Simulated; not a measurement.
**Nudged elastic band run: CH$_{7}$AlS**

Input file:

```yaml
crystal:
  periodic: [false, false, false]
  atoms:
    - { symbol: Al, position_ang: [0.131986, -0.150712, 0.13395] }
    - { symbol: H, position_ang: [0.25344, -0.865013, 1.553489] }
    - { symbol: C, position_ang: [1.733273, -0.023099, -1.021608] }
    - { symbol: H, position_ang: [1.905008, -0.976053, -1.535722] }
    - { symbol: H, position_ang: [1.629238, 0.739924, -1.79945] }
    - { symbol: H, position_ang: [2.646129, 0.195502, -0.457562] }
    - { symbol: H, position_ang: [-1.322256, -0.032289, -0.502473] }
    - { symbol: S, position_ang: [0.125047, 2.404565, 1.110629] }
    - { symbol: H, position_ang: [1.063151, 2.295935, 2.055301] }
    - { symbol: H, position_ang: [-0.901015, 2.282242, 1.957047] }
basis:
  gaussian: { orbitals: def2-SVP }
hamiltonian:
  xc: hf
neb:
  order_check: false
  images: 7
  f_tol: 0.05
  max_iterations: 60
  final_atoms:
    - { symbol: Al, position_ang: [0.03088468, 1.02648189, -0.4277502] }
    - { symbol: H, position_ang: [-0.25261221, -1.05437438, 2.33957822] }
    - { symbol: C, position_ang: [1.70591153, 0.11305539, -0.88683105] }
    - { symbol: H, position_ang: [1.59864191, -0.97333306, -0.80574413] }
    - { symbol: H, position_ang: [1.98050437, 0.32454746, -1.92690588] }
    - { symbol: H, position_ang: [2.54896721, 0.41596569, -0.26007179] }
    - { symbol: H, position_ang: [-1.38812342, 0.52620494, -0.89327374] }
    - { symbol: S, position_ang: [0.0081519, 2.88100663, 0.75798154] }
    - { symbol: H, position_ang: [1.32687261, 2.98547344, 0.95080193] }
    - { symbol: H, position_ang: [-0.29519758, -0.37402599, 2.64581608] }
  initial_path:
    images:
      - { positions_ang: [[0.131986, -0.150712, 0.13395], [0.25344, -0.865013, 1.553489], [1.733273, -0.023099, -1.021608], [1.905008, -0.976053, -1.535722], [1.629238, 0.739924, -1.79945], [2.646129, 0.195502, -0.457562], [-1.322256, -0.032289, -0.502473], [0.125047, 2.404565, 1.110629], [1.063151, 2.295935, 2.055301], [-0.901015, 2.282242, 1.957047]] }
      - { positions_ang: [[0.0931878, -0.10398652, 0.09505389], [0.18450455, -0.65865513, 1.6368322], [1.7201878, -0.0157248, -1.01855637], [1.92073003, -0.99320938, -1.45719192], [1.61308183, 0.69441002, -1.84099297], [2.60257998, 0.26889918, -0.44275808], [-1.33506006, 0.00620089, -0.57640849], [0.14125174, 2.40901061, 1.05318079], [0.98341525, 2.31899333, 2.08298311], [-0.65987791, 1.94506379, 1.96145886]] }
      - { positions_ang: [[0.05438959, -0.05726103, 0.05615777], [0.1155691, -0.45229725, 1.72017539], [1.70710259, -0.0083506, -1.01550474], [1.93645206, -1.01036575, -1.37866184], [1.59692566, 0.64889605, -1.88253594], [2.55903096, 0.34229636, -0.42795416], [-1.34786413, 0.04469078, -0.65034399], [0.15745648, 2.41345622, 0.99573258], [0.9036795, 2.34205166, 2.11066521], [-0.41874082, 1.60788557, 1.96587072]] }
      - { positions_ang: [[0.01559139, -0.01053555, 0.01726166], [0.04663365, -0.24593938, 1.80351859], [1.69401739, -0.0009764, -1.01245312], [1.95217409, -1.02752213, -1.30013176], [1.58076949, 0.60338207, -1.92407892], [2.51548194, 0.41569353, -0.41315025], [-1.36066819, 0.08318066, -0.72427948], [0.17366123, 2.41790183, 0.93828437], [0.82394375, 2.36511, 2.13834732], [-0.17760372, 1.27070736, 1.97028259]] }
      - { positions_ang: [[-0.02320681, 0.03618994, -0.02163445], [-0.0223018, -0.0395815, 1.88686178], [1.68093218, 0.00639781, -1.00940149], [1.96789612, -1.04467851, -1.22160168], [1.56461332, 0.55786809, -1.96562189], [2.47193291, 0.48909071, -0.39834633], [-1.37347225, 0.12167055, -0.79821497], [0.18986597, 2.42234744, 0.88083616], [0.744208, 2.38816833, 2.16602943], [0.06353337, 0.93352914, 1.97469445]] }
      - { positions_ang: [[-0.00968394, 0.28376292, -0.12316339], [-0.0798794, -0.29327972, 2.00004089], [1.68717702, 0.0330622, -0.97875888], [1.87558257, -1.02684215, -1.11763729], [1.66858608, 0.49953793, -1.95594288], [2.49119149, 0.47080946, -0.36377769], [-1.37713504, 0.22280415, -0.82197966], [0.14443745, 2.53701223, 0.8501225], [0.88987415, 2.53749461, 1.86222255], [-0.02614937, 0.60664036, 2.14247486]] }
      - { positions_ang: [[0.00383893, 0.53133591, -0.22469233], [-0.137457, -0.54697794, 2.11322], [1.69342186, 0.0597266, -0.94811627], [1.78326901, -1.00900578, -1.0136729], [1.77255884, 0.44120778, -1.94626388], [2.51045006, 0.4525282, -0.32920906], [-1.38079784, 0.32393775, -0.84574435], [0.09900893, 2.65167703, 0.81940885], [1.03554031, 2.68682088, 1.55841568], [-0.11583211, 0.27975157, 2.31025526]] }
      - { positions_ang: [[0.0173618, 0.7789089, -0.32622126], [-0.19503461, -0.80067616, 2.22639911], [1.6996667, 0.08639099, -0.91747366], [1.69095546, -0.99116942, -0.90970852], [1.87653161, 0.38287762, -1.93658488], [2.52970863, 0.43424695, -0.29464042], [-1.38446063, 0.42507134, -0.86950904], [0.05358041, 2.76634183, 0.7886952], [1.18120646, 2.83614716, 1.2546088], [-0.20551484, -0.04713721, 2.47803567]] }
      - { positions_ang: [[0.03088468, 1.02648189, -0.4277502], [-0.25261221, -1.05437438, 2.33957822], [1.70591153, 0.11305539, -0.88683105], [1.59864191, -0.97333306, -0.80574413], [1.98050437, 0.32454746, -1.92690588], [2.54896721, 0.41596569, -0.26007179], [-1.38812342, 0.52620494, -0.89327374], [0.0081519, 2.88100663, 0.75798154], [1.32687261, 2.98547344, 0.95080193], [-0.29519758, -0.37402599, 2.64581608]] }
```

Command:

```bash
$ dft run input.yaml --threads 1 --pin off --max-ram 2048MiB --backend cpu --events-out ev --progress --plain --runs-dir out
```

Output, in part (warnings, iteration lines, the closing report on the highest movable image, with atoms numbered from 0):

```
NEB end point (image 0): max|allowed force component| = 1.301e-2 eV/Å (the criterion of neb.relax_end_points is 1.000e-2)
NEB end point (image 8): max|allowed force component| = 1.700e-2 eV/Å (the criterion of neb.relax_end_points is 1.000e-2)
NEB iter   1: max|band force component| = 5.293e0 eV/Å  barrier→ = 2.5176 eV  barrier← = 2.9894 eV  Δτ_max = 0.2000 Å  (299 SCF iters)
NEB iter   2: max|band force component| = 1.904e0 eV/Å  barrier→ = 1.6443 eV  barrier← = 2.1160 eV  Δτ_max = 0.2000 Å  (205 SCF iters)
NEB iter   3: max|band force component| = 1.036e0 eV/Å  barrier→ = 0.9843 eV  barrier← = 1.4561 eV  Δτ_max = 0.2000 Å  (207 SCF iters)
NEB iter   4: max|band force component| = 5.626e-1 eV/Å  barrier→ = 0.8618 eV  barrier← = 1.3336 eV  Δτ_max = 0.1850 Å  (210 SCF iters)
NEB iter   5: max|band force component| = 5.152e-1 eV/Å  barrier→ = 0.8658 eV  barrier← = 1.3375 eV  Δτ_max = 0.1986 Å  (213 SCF iters)
NEB iter   6: max|band force component| = 5.161e-1 eV/Å  barrier→ = 1.1395 eV  barrier← = 1.6113 eV  Δτ_max = 0.1008 Å  (204 SCF iters)
NEB iter   7: max|band force component| = 1.392e0 eV/Å  barrier→ = 1.0248 eV  barrier← = 1.4966 eV  CI = image 4  Δτ_max = 0.1809 Å  (209 SCF iters)
NEB iter   8: max|band force component| = 7.238e-1 eV/Å  barrier→ = 1.2020 eV  barrier← = 1.6738 eV  CI = image 4  Δτ_max = 0.1833 Å  (212 SCF iters)
NEB iter   9: max|band force component| = 4.148e-1 eV/Å  barrier→ = 1.1495 eV  barrier← = 1.6212 eV  CI = image 4  Δτ_max = 0.1623 Å  (213 SCF iters)
NEB iter  10: max|band force component| = 7.604e-1 eV/Å  barrier→ = 1.1163 eV  barrier← = 1.5880 eV  CI = image 4  Δτ_max = 0.0559 Å  (215 SCF iters)
NEB iter  11: max|band force component| = 1.914e-1 eV/Å  barrier→ = 1.1098 eV  barrier← = 1.5816 eV  CI = image 4  Δτ_max = 0.0760 Å  (203 SCF iters)
NEB iter  12: max|band force component| = 3.015e-1 eV/Å  barrier→ = 1.1125 eV  barrier← = 1.5843 eV  CI = image 4  Δτ_max = 0.0376 Å  (204 SCF iters)
NEB iter  13: max|band force component| = 6.811e-2 eV/Å  barrier→ = 1.1027 eV  barrier← = 1.5745 eV  CI = image 4  Δτ_max = 0.0750 Å  (195 SCF iters)
NEB iter  14: max|band force component| = 2.900e-1 eV/Å  barrier→ = 1.1009 eV  barrier← = 1.5727 eV  CI = image 4  Δτ_max = 0.0375 Å  (207 SCF iters)
NEB iter  15: max|band force component| = 7.777e-2 eV/Å  barrier→ = 1.0993 eV  barrier← = 1.5711 eV  CI = image 4  Δτ_max = 0.0751 Å  (213 SCF iters)
NEB iter  16: max|band force component| = 6.468e-2 eV/Å  barrier→ = 1.0973 eV  barrier← = 1.5690 eV  CI = image 4  Δτ_max = 0.0751 Å  (210 SCF iters)
NEB iter  17: max|band force component| = 3.240e-1 eV/Å  barrier→ = 1.0964 eV  barrier← = 1.5682 eV  CI = image 4  Δτ_max = 0.0376 Å  (212 SCF iters)
NEB iter  18: max|band force component| = 6.779e-2 eV/Å  barrier→ = 1.0960 eV  barrier← = 1.5677 eV  CI = image 4  Δτ_max = 0.0508 Å  (213 SCF iters)
NEB iter  19: max|band force component| = 1.407e-1 eV/Å  barrier→ = 1.0957 eV  barrier← = 1.5675 eV  CI = image 4  Δτ_max = 0.0255 Å  (210 SCF iters)
NEB iter  20: max|band force component| = 3.599e-2 eV/Å  barrier→ = 1.0957 eV  barrier← = 1.5675 eV  CI = image 4  Δτ_max = 0.0000 Å  (448 SCF iters)
Total energy: -18534.13796508 eV, -681.1170073267 hartree
Atom 0 at    -0.036349     0.279054     0.008830 Å, force    -0.017802     0.004952    -0.001863 eV/Å
Atom 1 at    -0.005526    -0.274778     1.638082 Å, force     0.001541    -0.006010     0.000296 eV/Å
Atom 2 at     1.698563     0.057919    -0.883433 Å, force    -0.008480     0.000332     0.019112 eV/Å
Atom 3 at     1.825132    -0.967215    -1.245388 Å, force     0.002249     0.000124    -0.003304 eV/Å
Atom 4 at     1.787694     0.719880    -1.750394 Å, force    -0.001774     0.002006    -0.000620 eV/Å
Atom 5 at     2.537426     0.272635    -0.215206 Å, force     0.006744    -0.000270    -0.008018 eV/Å
Atom 6 at    -1.472881     0.031326    -0.583848 Å, force     0.000584    -0.006421    -0.005401 eV/Å
Atom 7 at    -0.155397     2.362601     1.311664 Å, force     0.010096    -0.019785    -0.014081 eV/Å
Atom 8 at     1.163529     2.559885     1.408865 Å, force     0.001880     0.009013     0.015390 eV/Å
Atom 9 at    -0.078189     0.829695     1.804429 Å, force     0.004961     0.016059    -0.001510 eV/Å
Dipole moment:     0.318567    -0.002257     0.056771 e Å
```

The forces met the threshold. A vibrational analysis at the climbing image gives one clearly imaginary mode, 1555i cm⁻¹: a first-order saddle point. The orbitals stay closed-shell, which can raise the energy where a bond breaks towards radicals; this wasn't checked here.

Final band (atoms are numbered from 1 in the order of the input):

```
image  path coordinate (Å)  energy (kJ/mol)  Al1–H2 (Å)  S8–H10 (Å)  Al1–S8 (Å)
    0                 0.00              0.0        1.59        1.34        2.74
    1                 0.72              0.7        1.59        1.33        2.74
    2                 1.43              3.0        1.59        1.33        2.75
    3                 2.15             28.7        1.60        1.34        2.70
    4                 2.86            105.7        1.72        1.61        2.46
    5                 3.54             -5.6        2.09        2.33        2.27
    6                 4.21            -37.7        2.52        2.91        2.22
    7                 4.88            -44.6        3.00        3.40        2.20
    8                 5.56            -45.5        3.47        3.78        2.20
```

Time of the run: 2.5 min on 1 thread of Arm Neoverse V2, with other jobs on the host, peak memory 0.15 GiB.
